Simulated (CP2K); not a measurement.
**B2H4Cl− (SMILES [BH3-]BCl) at MNDO**

Aim: the vertical electron affinity of B2H4Cl− at MNDO, from 2 runs. 

The results are computed with CP2K 2026.2.

2 further runs of the same task are left out: 1 that didn't finish, 1 set aside as unsound or not needed.

**1. The structure to begin with**

B2H4Cl−: 7 atoms, total charge -1, spin state singlet. As SMILES, `[BH3-]BCl`. The shape is that of a GFN2-xTB optimisation.

Bond lengths: B1–B2 1.665 Å, B2–Cl3 1.766 Å, B1–H4 1.240 Å, B1–H5 1.226 Å, B1–H6 1.221 Å, B2–H7 1.200 Å. Angles: B1–B2–Cl3 125.4°, B1–B2–H7 125.8°, Cl3–B2–H7 108.2°, B2–B1–H4 101.6°, B2–B1–H5 113.6°, B2–B1–H6 117.7°, H4–B1–H5 106.0°, H4–B1–H6 107.3°, H5–B1–H6 109.5°.

**2. Energy and forces at MNDO**

molecule.inp reads:

```
&GLOBAL
  PROJECT molecule
  RUN_TYPE ENERGY_FORCE
  PRINT_LEVEL MEDIUM
&END GLOBAL

&FORCE_EVAL
  METHOD QUICKSTEP
  &DFT
    CHARGE -1
    ! Quickstep
    &QS
      METHOD MNDO
      EPS_DEFAULT 1.0E-10
      &SE
        &COULOMB
          CUTOFF [angstrom] 50
          RC_RANGE [angstrom] 0
        &END COULOMB
        &EXCHANGE
          CUTOFF [angstrom] 50
          RC_RANGE [angstrom] 0
        &END EXCHANGE
      &END SE
    &END QS
    &POISSON
      PERIODIC NONE
      POISSON_SOLVER ANALYTIC
    &END POISSON
    ! SCF settings
    &SCF
      SCF_GUESS ATOMIC
      EPS_SCF 1.0E-06
      MAX_SCF 80
      &DIAGONALIZATION
        ALGORITHM STANDARD
      &END DIAGONALIZATION
      &MIXING
        METHOD DIRECT_P_MIXING
        ALPHA 0.4
      &END MIXING
    &END SCF
    ! extra output
    &PRINT
      &MOMENTS
        PERIODIC F
        REFERENCE COM
        MAX_MOMENT 1
      &END MOMENTS
      &MO ON
        ENERGIES T
        OCCUPATION_NUMBERS T
        NDIGITS 6
        &EACH
          QS_SCF 0
        &END EACH
        ADD_LAST NUMERIC
      &END MO
      &HIRSHFELD OFF
      &END HIRSHFELD
    &END PRINT
  &END DFT
  &SUBSYS
    ! vacuum box
    &CELL
      ABC 19 18.8 18.2
      PERIODIC NONE
    &END CELL
    &COORD
      UNIT bohr
      B     -1.2331597     0.7954235    -0.0913494
      B      1.5759938    -0.6182806     0.0074833
      Cl     2.6864347    -2.5401132     2.4989738
      H     -2.5416816    -0.8294764    -1.1566825
      H     -1.2847114     2.6587880    -1.4666353
      H     -2.2545755     1.2924971     1.9172216
      H      3.0516998    -0.7588384    -1.7090116
    &END COORD
    &TOPOLOGY
      &CENTER_COORDINATES
      &END CENTER_COORDINATES
    &END TOPOLOGY
  &END SUBSYS
  &PRINT
    &FORCES ON
    &END FORCES
  &END PRINT
&END FORCE_EVAL
```

Run with:

```bash
$ OMP_NUM_THREADS=1 cp2k.psmp -i molecule.inp > molecule.out 2>&1
```

Output:

```text
CP2K| version string:                                       CP2K version 2026.2
[...]
 GLOBAL| Method name                                                        CP2K
[...]
 GLOBAL| Run type                                                   ENERGY_FORCE
[...]
                             - Atoms:                                          7
[...]
                             - Spherical basis functions:                     16
[...]
 Number of electrons:                                                         18
[...]
     1 P_Mix/Diag. 0.40E+00    0.0     0.67938754       -16.7374114077 -1.67E+01
[...]
    16 DIIS/Diag.  0.18E-06    0.0     0.00000028       -20.3896392975 -2.31E-12
  *** SCF run converged in    16 steps ***
  Core-core repulsion energy [eV]:                            630.80367175481490
  Core Hamiltonian energy [eV]:                              -893.72030057638779
  Two-electron integral energy [eV]:                         -583.82734559643006
  Electronic energy [eV]:                                   -1185.63397337460287
  Total energy [eV]:                                         -554.83030161978797
  Atomic reference energy [eV]:                               551.43823876070269
  Heat of formation [kcal/mol]:                               -78.22283400832433
[...]
 SE_DIPOLE| Moment [Debye]         -4.69488056       3.53470133      -2.46035412
 SE_DIPOLE| Derivative [a.u.]       0.00000000       0.00000000       0.00000000
 ENERGY| Total FORCE_EVAL ( QS ) energy [hartree]            -20.389639297455759
 FORCES| Atomic forces [hartree/bohr]
 FORCES|   Atom     x               y               z               |f|
 FORCES|      1 -1.74520466E-02 -2.61463570E-03 -6.67950593E-03   1.88686526E-02
 FORCES|      2 -3.15380396E-02  3.10769194E-02 -3.98260187E-02   5.95527885E-02
 FORCES|      3  1.39757350E-02 -1.98990006E-02  2.68638872E-02   3.62347875E-02
 FORCES|      4  1.73107584E-02  1.46528054E-02  1.19165584E-02   2.56197468E-02
 FORCES|      5  7.52534858E-03 -1.86321837E-02  1.55223773E-02   2.53915998E-02
 FORCES|      6  1.47938733E-02 -5.07722599E-03 -1.84423204E-02   2.41817306E-02
 FORCES|      7 -4.61562917E-03  4.93321244E-04  1.06450221E-02   1.16130915E-02
 FORCES| Sum     1.11022302E-16 -7.63278329E-17  3.60822483E-16
 FORCES| Total atomic force                                       3.85155493E-16
[...]
```

It took 0.24 s on 1 thread of Arm Neoverse V1, shared host.

**3. Doublet [B2H4Cl]2−, same level**

qs.inp reads:

```
&GLOBAL
   PROJECT_NAME qs
   RUN_TYPE ENERGY_FORCE
   PRINT_LEVEL MEDIUM
&END GLOBAL

&FORCE_EVAL
   METHOD QUICKSTEP
   &DFT
      CHARGE -2
      MULTIPLICITY 2
      SPIN_POLARIZED T
      # Quickstep
      &QS
         METHOD MNDO
         EPS_DEFAULT 1.0E-10
         &SE
            &COULOMB
               CUTOFF [angstrom] 50
               RC_RANGE [angstrom] 0
            &END COULOMB
            &EXCHANGE
               CUTOFF [angstrom] 50
               RC_RANGE [angstrom] 0
            &END EXCHANGE
         &END SE
      &END QS
      &POISSON
         PERIODIC NONE
         POISSON_SOLVER ANALYTIC
      &END POISSON
      &SCF
         SCF_GUESS ATOMIC
         EPS_SCF 1.0E-06
         MAX_SCF 150
         ADDED_MOS 2
         &DIAGONALIZATION
            ALGORITHM STANDARD
         &END DIAGONALIZATION
         &MIXING
            METHOD DIRECT_P_MIXING
            ALPHA 0.4
         &END MIXING
      &END SCF
      &PRINT
         &MOMENTS
            PERIODIC F
            REFERENCE COM
            MAX_MOMENT 1
         &END MOMENTS
         &MO ON
            ENERGIES T
            OCCUPATION_NUMBERS T
            NDIGITS 6
            &EACH
               QS_SCF 0
            &END EACH
            ADD_LAST NUMERIC
         &END MO
         &HIRSHFELD OFF
         &END HIRSHFELD
      &END PRINT
   &END DFT
   &SUBSYS
      &CELL
         ABC [angstrom] 19 18.8 18.2
         PERIODIC NONE
      &END CELL
      &COORD
         UNIT bohr
         B     -1.2331597     0.7954235    -0.0913494
         B      1.5759938    -0.6182806     0.0074833
         Cl     2.6864347    -2.5401132     2.4989738
         H     -2.5416816    -0.8294764    -1.1566825
         H     -1.2847114     2.6587880    -1.4666353
         H     -2.2545755     1.2924971     1.9172216
         H      3.0516998    -0.7588384    -1.7090116
      &END COORD
      &TOPOLOGY
         &CENTER_COORDINATES
         &END CENTER_COORDINATES
      &END TOPOLOGY
   &END SUBSYS
   &PRINT
      &FORCES ON
      &END FORCES
   &END PRINT
&END FORCE_EVAL
```

Run with:

```bash
$ OMP_NUM_THREADS=1 cp2k.psmp -i qs.inp -o qs.out
```

Output:

```text
CP2K| version string:                                       CP2K version 2026.2
[...]
 GLOBAL| Method name                                                        CP2K
[...]
 GLOBAL| Run type                                                   ENERGY_FORCE
[...]
                             - Atoms:                                          7
[...]
                             - Spherical basis functions:                     16
[...]
 Number of electrons:                                                         10
[...]
     1 P_Mix/Diag. 0.40E+00    0.0     0.46129816       -16.6815001178 -1.67E+01
[...]
    28 DIIS/Diag.  0.57E-06    0.0     0.00000058       -20.1644874363  3.76E-12
  *** SCF run converged in    28 steps ***
  Core-core repulsion energy [eV]:                            630.80367175481490
  Core Hamiltonian energy [eV]:                              -921.18649520112967
  Two-electron integral energy [eV]:                         -516.64156890643301
  Electronic energy [eV]:                                   -1179.50727965434612
  Total energy [eV]:                                         -548.70360789953133
  Atomic reference energy [eV]:                               551.43823876070269
  Heat of formation [kcal/mol]:                                63.06209077302624
[...]
 SE_DIPOLE| Moment [Debye]         -5.05482963       5.64852180      -4.82902752
 SE_DIPOLE| Derivative [a.u.]       0.00000000       0.00000000       0.00000000
 ENERGY| Total FORCE_EVAL ( QS ) energy [hartree]            -20.164487436291957
 FORCES| Atomic forces [hartree/bohr]
 FORCES|   Atom     x               y               z               |f|
 FORCES|      1 -9.52015582E-03 -2.35089468E-02 -2.44516034E-02   3.52304536E-02
 FORCES|      2  5.18172490E-03  8.11662845E-02 -7.37504639E-03   8.16652149E-02
 FORCES|      3  1.97598079E-02 -5.54173504E-02  5.30154253E-02   7.91970204E-02
 FORCES|      4 -7.11920306E-03  1.53918913E-02  6.09585354E-03   1.80208990E-02
 FORCES|      5 -3.40850208E-03 -8.30492008E-03  1.15540106E-02   1.46316351E-02
 FORCES|      6  5.68895211E-03 -2.62867919E-05 -1.51562526E-02   1.61887881E-02
 FORCES|      7 -1.05826240E-02 -9.30067178E-03 -2.36823870E-02   2.75563038E-02
 FORCES| Sum     0.00000000E+00  4.51028104E-16  1.94289029E-16
 FORCES| Total atomic force                                       4.91095283E-16
[...]
```

It took 0.3 s on 1 thread of Arm Neoverse V1, shared host.

**4. Results**

At MNDO:

```
                                                     quantity           value
                                singlet B2H4Cl−: total energy    -20.38964 Eh
                                 singlet B2H4Cl−: HOMO energy        -5.38 eV
   singlet B2H4Cl−: heat of formation at this unrelaxed shape  -78.2 kcal/mol
                    singlet B2H4Cl−: largest force on an atom      3.062 eV/Å
                             doublet [B2H4Cl]2−: total energy    -20.16449 Eh
       doublet [B2H4Cl]2−: HOMO energy (highest over α and β)         5.86 eV
        doublet [B2H4Cl]2−: LUMO energy (lowest over α and β)        13.54 eV
doublet [B2H4Cl]2−: heat of formation at this unrelaxed shape   63.1 kcal/mol
                 doublet [B2H4Cl]2−: largest force on an atom      4.199 eV/Å
          vertical electron affinity (to the doublet dianion)       -6.127 eV
```

The dianion lies 6.13 eV (141 kcal/mol) above the anion: the electron isn't bound at this level. The largest force (singlet B2H4Cl−) is 3.06 eV/Å: the shape isn't a stationary point for this species at this level. The HOMO (doublet [B2H4Cl]2−) lies at positive energy, 5.86 eV: the electron is unbound at this level or held by a compact basis; values depend on the basis.
